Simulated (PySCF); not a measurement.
Species: C4H7FS.
Atom-mapped SMILES: `[F:1][C@@H:2]1[CH2:3][CH2:4][CH2:5][S:6]1` (hydrogens: H7 on C2; H8, H9 on C3; H10, H11 on C4; H12, H13 on C5)

Structure used (GFN2-xTB), in Å, numbered top down from 1:
```xyz
13
C4H7FS angstrom
F      1.6441   -0.5175    1.5162
C      1.2949   -0.6180    0.1908
C      0.7173    0.7011   -0.2936
C     -0.7238    0.7234    0.2058
C     -1.3373   -0.6021   -0.2149
S     -0.0189   -1.8624   -0.0196
H      2.1919   -0.9485   -0.3394
H      0.7467    0.7243   -1.3838
H      1.3043    1.5304    0.1017
H     -1.2834    1.5615   -0.2093
H     -0.7246    0.8041    1.2945
H     -1.6302   -0.5992   -1.2650
H     -2.1854   -0.8966    0.3989
```

A PySCF run (density fitting, gas phase, GFN2-xTB geometry) gave HOMO -6.39 eV, LUMO 0.06 eV, dipole 2.76 D and E = -654.002 Eh.

Question: Which of these levels was it?
A. PBE0/pcSseg-1
B. HSE06/def2-SVPD
C. HSE06/IGLO-II
D. PBE0/def2-SVPD

Answer: B. It is HSE06/def2-SVPD. All candidates on this geometry:

| level and settings | kind | basis functions | SCF cycles | E (Eh) | HOMO (eV) | LUMO (eV) | dipole (D) |
| --- | --- | --- | --- | --- | --- | --- | --- |
| HSE06/def2-SVPD, start guess atom | screened hybrid, exact exchange at short range | 186 | 11 | -654.0023 | -6.39 | 0.06 | 2.76 |
| HSE06/IGLO-II, energy threshold 1e-08 Eh, fitting basis def2-qzvpp-jkfit | screened hybrid, exact exchange at short range | 187 | 10 | -654.3390 | -6.23 | 0.52 | 2.63 |
| PBE0/def2-SVPD | global hybrid | 186 | 12 | -653.9646 | -6.78 | 0.42 | 2.76 |
| PBE0/pcSseg-1 | global hybrid | 144 | 12 | -654.2077 | -6.76 | 0.86 | 2.73 |

The nearest other candidate, by the summed differences of HOMO and LUMO, is HSE06/IGLO-II: its HOMO differs by +0.16 eV and its LUMO by +0.46 eV. Cycle counts include a coarse-grid stage where the run had one.

Wall time of the runs with 13 atoms in the input: PBE0/pcSseg-1 NMR shielding, 10 s; TDDFT PBE0/def2-SVPD, 12 s; HSE06/IGLO-II NMR shielding, 20 s; TDDFT HSE06/def2-SVPD, 30 s. They ran on one thread of AMD EPYC 9R14. This isn't a like-for-like benchmark. The hosts were shared with other jobs, which can slow a run.
